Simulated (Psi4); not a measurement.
**PO (SMILES O=[P]) at UCCSD/6-311++G(2d,2p) (sweep point 8)**

What is the vertical ionisation energy of PO at UCCSD/6-311++G(2d,2p) (sweep point 8)? 

Program for the calculation: Psi4 1.11.

7 further runs of the same task are left out: 5 that didn't finish, 2 set aside as unsound or not needed.

## (1) Starting point

PO: 2 atoms, total charge 0, spin state doublet. SMILES: `O=[P]`. The coordinates come from a GFN2-xTB relaxation.

Bond lengths: O1–P2 1.455 Å.

## (2) The energy at UCCSD/6-311++G(2d,2p) (sweep point 8)

The input, calc.dat:

```
memory 1600 MB

molecule mol {
  0 2
  O      0.000000     0.000000     0.000000
  P      0.000000     0.000000     1.455090
  symmetry c1
}

set {
  basis           6-311++G(2d,2p)
  reference       uhf
  puream          true
  scf_type        pk
  num_frozen_docc 6
  maxiter         150
}

E, wfn = energy("ccsd", return_wfn=True)
print_variables()
```

Run with:

```
$ psi4 -n 1 calc.dat calc.out
```

calc.out (excerpt; [...] marks lines left out):

```text
[...]
  Running in c1 symmetry.
[...]
  Nuclear repulsion =   43.640781862565198
[...]
  Multiplicity = 2
[...]
  Nalpha       = 12
  Nbeta        = 11
[...]
    Number of basis functions: 62
[...]
   @UHF iter   1:  -415.51041330788763   -6.40202e-01   7.96801e-03 ADIIS/DIIS
[...]
   @UHF iter  17:  -415.60847247879730   -7.27596e-12   6.43073e-09 DIIS
[...]
   @S^2 Observed:                7.680859690E-01
[...]
    Orbital Energies [Eh]
    ---------------------
    Alpha Occupied:
       1A    -80.025632     2A    -20.593441     3A     -7.565451
       4A     -5.466596     5A     -5.456053     6A     -5.455771
       7A     -1.377935     8A     -0.766780     9A     -0.612291
      10A     -0.562797    11A     -0.537918    12A     -0.333529
    Alpha Virtual:
      13A      0.002300    14A      0.057733    15A      0.074116
      16A      0.082508    17A      0.089969    18A      0.190069
      19A      0.280283    20A      0.288938    21A      0.295916
      22A      0.343591    23A      0.380549    24A      0.394992
      25A      0.464086    26A      0.464268    27A      0.499005
[...]
  @UHF Final Energy:  -415.60847247879730
   => Energetics <=
    Nuclear Repulsion Energy =             43.6407818625651984
    One-Electron Energy =                -661.6164988180360069
    Two-Electron Energy =                 202.3672444766735055
    Total Energy =                       -415.6084724787973528
  UHF NO Occupations:
  HONO-2 :   10  A 1.9969451
  HONO-1 :   11  A 1.9941921
[...]
 Multipole Moments:
 ------------------------------------------------------------------------------------
     Multipole            Electronic (a.u.)      Nuclear  (a.u.)        Total (a.u.)
 ------------------------------------------------------------------------------------
 L = 1.  Multiply by 2.5417464519 to convert [e a0] to [Debye]
 Dipole X            :         -0.0000000            0.0000000           -0.0000000
 Dipole Y            :         -0.0000000            0.0000000           -0.0000000
 Dipole Z            :          1.4739083           -0.4605270            1.0133813
 Magnitude           :                                                    1.0133813
[...]
      * MP2 total energy                      = -415.927647298242448
[...]
      * CCSD total energy                     = -415.935209360365093
[...]
```

Wall time 7.2 s (1 thread of AMD EPYC 9R45 (Zen 5), shared host); peak memory 0.31 GiB.

## (3) The singlet cation, same level

The input, job.inp:

```
memory 1600 mb

molecule {
  1 1
  O      0.000000     0.000000     0.000000
  P      0.000000     0.000000     1.455090
  symmetry c1
}

set globals {
  basis 6-311++G(2d,2p)
  puream true
  scf_type pk
  num_frozen_docc 6
}

result = energy('ccsd')
print_variables()
```

Run with:

```
$ psi4 -i job.inp -o job.out -n 1
```

job.out (excerpt; [...] marks lines left out):

```text
[...]
  Running in c1 symmetry.
[...]
  Nuclear repulsion =   43.640781862565198
[...]
  Multiplicity = 1
[...]
  Nalpha       = 11
  Nbeta        = 11
[...]
    Number of basis functions: 62
[...]
   @RHF iter   1:  -415.19124474887104   -3.21034e-01   7.76577e-03 ADIIS/DIIS
[...]
   @RHF iter  11:  -415.30250021612642   -5.68434e-13   8.61780e-10 DIIS
[...]
    Orbital Energies [Eh]
    ---------------------
    Doubly Occupied:
       1A    -80.411079     2A    -20.936950     3A     -7.944122
       4A     -5.834200     5A     -5.833858     6A     -5.833858
       7A     -1.686504     8A     -1.056934     9A     -0.863721
      10A     -0.849320    11A     -0.849320
[...]
  @RHF Final Energy:  -415.30250021612642
   => Energetics <=
    Nuclear Repulsion Energy =             43.6407818625651984
    One-Electron Energy =                -653.6868325530408583
    Two-Electron Energy =                 194.7435504743492345
    Total Energy =                       -415.3025002161264183
[...]
 Multipole Moments:
 ------------------------------------------------------------------------------------
     Multipole            Electronic (a.u.)      Nuclear  (a.u.)        Total (a.u.)
 ------------------------------------------------------------------------------------
 L = 1.  Multiply by 2.5417464519 to convert [e a0] to [Debye]
 Dipole X            :          0.0000000            0.0000000            0.0000000
 Dipole Y            :         -0.0000000            0.0000000           -0.0000000
 Dipole Z            :          2.0988724           -0.4605270            1.6383454
 Magnitude           :                                                    1.6383454
[...]
      * MP2 total energy                      = -415.637181118876526
[...]
      * CCSD total energy                     = -415.635709353082461
[...]
```

Wall time 4.2 s (1 thread of AMD EPYC 9R45 (Zen 5), shared host); peak memory 0.29 GiB.

## (4) What came out

Level: UCCSD/6-311++G(2d,2p) (sweep point 8), 6 core orbitals frozen.

| quantity | value |
| --- | --- |
| doublet PO: total energy | -415.93521 Eh |
| doublet PO: HOMO energy (Hartree–Fock orbitals) (highest over α and β) | -9.08 eV |
| doublet PO: LUMO energy (Hartree–Fock orbitals) (lowest over α and β) | 0.06 eV |
| doublet PO: correlation energy (6 core orbitals frozen) | -326.7 mEh |
| doublet PO: ⟨S²⟩ of the reference determinant | 0.768 |
| doublet PO: T1 diagnostic | 0.034 |
| singlet cation: total energy | -415.63571 Eh |
| singlet cation: HOMO energy (Hartree–Fock orbitals) | -23.11 eV |
| singlet cation: LUMO energy (Hartree–Fock orbitals) | -7.64 eV |
| singlet cation: HOMO–LUMO gap (Hartree–Fock orbitals) | 15.48 eV |
| singlet cation: correlation energy (6 core orbitals frozen) | -333.2 mEh |
| singlet cation: T1 diagnostic | 0.028 |
| vertical ionisation energy (to the singlet cation) | 8.150 eV |

In words: The vertical ionisation energy comes to 8.15 eV (786 kJ/mol). The T1 diagnostic (singlet cation) of 0.028 is above the customary mark for such species, so a single reference may not serve.
